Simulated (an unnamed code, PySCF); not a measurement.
Reaction (SMILES): CSC [methylsulfanylmethane] + 2 [H][H] (H2) -> 2 C (CH4) + S (H2S)
Each molecule is optimised on its own at B3LYP-D3(BJ)/def2-TZVP (unnamed code).

Wanted: energy of full hydrogenation (enthalpy at 298 K, with B3LYP-D3(BJ) rigid-rotor harmonic-oscillator terms from PySCF), in kcal/mol. Valence correlation only, unless marked. Spin-orbit coupling is left out. Non-relativistic. Basis-set limits of correlation are two-point, X^-3; Hartree-Fock from the larger set. [CCSD(T)-MP2]/basis is that difference in the basis named.

From measured enthalpies of formation at 298 K: -31.6 kcal/mol (CSC -8.9, G2/97 table; [H][H] (H2) 0.0, ATcT 1.112; C (CH4) -17.8, ATcT 1.112; S (H2S) -4.9, G2/97 table). It holds spin-orbit effects, which the calculations lack, and core correlation, which the frozen-core levels lack. This is an older compilation, not checked against later work.

```json
[
 {"level": "RI-HF/cc-pV(Q+d)Z", "program": "unnamed code", "energy of full hydrogenation (kcal/mol)": "-39.9", "error against measurement": "-8.3"},
 {"level": "B97M-V/def2-TZVPD", "program": "unnamed code", "energy of full hydrogenation (kcal/mol)": "-34.8", "error against measurement": "-3.2"},
 {"level": "HSE06-D4/def2-TZVPD", "program": "unnamed code + dftd4", "energy of full hydrogenation (kcal/mol)": "-31.2", "error against measurement": "0.4"},
 {"level": "CAM-B3LYP-D3(BJ)/def2-TZVPD", "program": "unnamed code + dftd3", "energy of full hydrogenation (kcal/mol)": "-33.7", "error against measurement": "-2.1"},
 {"level": "RPA@PBE/cc-pV(T+d)Z", "program": "unnamed code", "energy of full hydrogenation (kcal/mol)": "-32.1", "error against measurement": "-0.5"},
 {"level": "MP2/aug-cc-pV(T+d)Z", "program": "unnamed code", "energy of full hydrogenation (kcal/mol)": "-29.8", "error against measurement": "1.8"},
 {"level": "RI-MP2/CBS(aug-cc-pV(T+d)Z,aug-cc-pV(Q+d)Z)+[CCSD(T)-MP2]/aug-cc-pV(T+d)Z", "program": "unnamed code", "energy of full hydrogenation (kcal/mol)": "-31.3", "error against measurement": "0.3"}
]
```
